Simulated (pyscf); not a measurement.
H₂N–In (SMILES [NH2][In]) [singlet] + H₂ (SMILES [H][H]) → H₂N–InH₂ (SMILES [NH2][InH2]), an insertion (singlet surface; H–H broken, H–In, H–In formed). Structures and frequencies: ωB97X-D3(BJ)/def2-SVP in PySCF. Energies in kJ/mol from the separated reactants.

Small-basis levels: PySCF, no dispersion term, spherical d functions. AM1 to PM7: differences of heats of formation from MOPAC, which are fitted to 298 K values and so differ in kind from electronic energies by zero-point and thermal terms. GFN2-xTB: tblite. Cost: rough CPU time at the saddle relative to B3LYP/6-31G*+LANL2DZ, from one job on a shared machine.

| level | barrier | reaction energy | cost |
|---|---|---|---|
| SVWN5/6-31G*+LANL2DZ | 226.8 | -13.4 | 1 |
| B3LYP/6-311+G**+LANL2DZ | 276.7 | +2.9 | 1 |
| B3LYP/def2-SVP | 279.7 | +35.7 | 2 |
| GFN2-xTB | 260.8 | +78.3 | – |
| AM1 | 313.9 | +70.5 | – |
| PM3 | 280.3 | +28.4 | – |
| PM7 | 460.4 | +249.9 | – |
| ωB97M-D3(BJ)/def2-TZVP | 282.8 | +14.4 | – |

Against the last row the barrier runs from -56.0 (SVWN5/6-31G*+LANL2DZ) to +177.6 kJ/mol (PM7). ωB97M-D3(BJ)/def2-TZVP has limits of its own. The same reactants have a lower exit, to InH [singlet] + NH₃ (barrier +93.1 kJ/mol at ωB97M-D3(BJ)/def2-TZVP, against +282.8 kJ/mol here). This is the saddle that the search found; another between the same sides may lie lower. In the def2 sets elements past Kr carry core potentials, without spin-orbit coupling.
